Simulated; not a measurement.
Input for the program: R-wB97M-V/def2-TZVPPD on NH3 (SMILES N) with ghost functions, monomers drawn apart or pushed together. Files ending in .json are basis or fitting sets from the Basis Set Exchange.

Input:
```yaml
crystal:
  periodic: [false, false, false]
  atoms:
    - {symbol: N, position_ang: [-0.08362091, 0.07097980, 3.24213920]}
    - {symbol: H, position_ang: [-0.90616871, -0.51923401, 3.18521252]}
    - {symbol: H, position_ang: [0.61602423, -0.43055053, 3.77710877]}
    - {symbol: H, position_ang: [-0.33672700, 0.89808921, 3.77040718]}
basis:
  gaussian:
    orbitals: def2-TZVPPD.json
    ghost_atoms:
      - {symbol: N, position_ang: [-0.20289106, -0.03619853, 0.25073189]}
      - {symbol: H, position_ang: [0.01978596, 0.13166488, 1.23082627]}
      - {symbol: H, position_ang: [0.61315511, -0.45501647, -0.18129993]}
      - {symbol: H, position_ang: [-0.33970917, 0.86601874, -0.19108999]}
hamiltonian:
  xc: {name: wB97M-V}
scf: {lower_state_search: off}
```

It printed:

```
WARN dft: RAYON_NUM_THREADS=2 ignored (pool sized by the plan → 2); use --threads N
Functional definition: wB97M-V
these checks for a lower state are left out or cut short: stability, starts, cluster_reference, orbital_swaps, neighbouring_geometries, increment
integrals: 0.06 GiB planned
689 factors; their error is unknown
integrals: 0.10 GiB planned
231 factors; integrals over basis functions are off by at most 4.1e-5 eV
mean field: 0.71 GiB planned
mean field evaluation 1: about -1535.2533 eV, gradient 4.5e1 eV
mean field evaluation 2: about -1535.4996 eV, gradient 4.2e1 eV
mean field evaluation 4: about -1538.8916 eV, gradient 2.4e-1 eV
mean field evaluation 8: about -1538.8916 eV, gradient 2.5e-2 eV
mean field -1538.89156990 eV, -56.5532220955 hartree, gradient 2.9e-6 eV, S^2 0.000000; 0 other end points of the search recorded, 0 dependent functions left out
reference -1538.89161353 eV, -56.5532236990 hartree; 5, 5 occupied and 171, 171 virtual orbitals, 689 factors
Total energy: -1538.89161353 eV, -56.5532236990 hartree
Checks for a lower state left out: stability, starts, cluster_reference, orbital_swaps, neighbouring_geometries, increment
```

The calculation finished and met its thresholds.

Cost: about 1.5 core-seconds (a rough figure).
